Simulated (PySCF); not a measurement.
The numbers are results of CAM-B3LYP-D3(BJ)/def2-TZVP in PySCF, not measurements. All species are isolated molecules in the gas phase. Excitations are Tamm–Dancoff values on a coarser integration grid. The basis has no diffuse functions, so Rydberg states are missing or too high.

Reference species (SMILES): `CC1CC1` (neutral, multiplicity 1).

The HOMO–LUMO gap is 11.64 eV and the T1 excitation (TDA) is 8.04 eV.

Changed species: `C1CCC1`.

Q: Predict the effect on the HOMO–LUMO gap and T1 excitation (TDA).

A: the HOMO–LUMO gap rises by 0.50 eV, to 12.14 eV; the T1 excitation (TDA) goes up by 0.47 eV, to 8.51 eV.
